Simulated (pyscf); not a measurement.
Elementary routes open to HO–Si:–F [singlet] + hydrogen (H₂) in the gas phase (singlet surface):
A. F–SiH: [singlet] + water (H₂O) (O–Si, H–H broken; H–Si, H–O formed)
B. HO–SiH: [singlet] + hydrogen fluoride (HF) (F–Si, H–H broken; H–Si, F–H formed)
C. HO–SiH₂–F (H–H broken; H–Si, H–Si formed)

Single points on ωB97X-D3(BJ)/def2-SVP structures (PySCF, gas phase).

Q: Rank the routes by free-energy barrier at 1200 K, lowest first, for ωB97M-D3(BJ)/def2-TZVP energies (ideal gas, 1 atm, RRHO with modes under 100 cm⁻¹ raised to 100, one conformer, R ln 2 for chiral ones without a mode under 150 cm⁻¹).

A: A (77.9 kcal/mol), B (82.9 kcal/mol), C (86.3 kcal/mol)

Route A is the fastest of these, ahead of the next by 5.0 kcal/mol. The most stable products are those of C (ΔG = +4.1 kcal/mol), whose barrier is 8.4 kcal/mol higher: the kinetic and the thermodynamic product differ. At 298 K A is still the fastest. A: On the product side the descent ends in an adduct with a O–Si contact, 15.7 kcal/mol under the separated species and 17.0 kcal/mol under the saddle at ωB97X-D3(BJ)/def2-TZVP. B: On the product side the descent ends in a complex, 4.1 kcal/mol under the separated species and 6.4 kcal/mol under the saddle at ωB97X-D3(BJ)/def2-TZVP. Only these routes are compared; each barrier is that of the saddle found, and lower ones may exist.
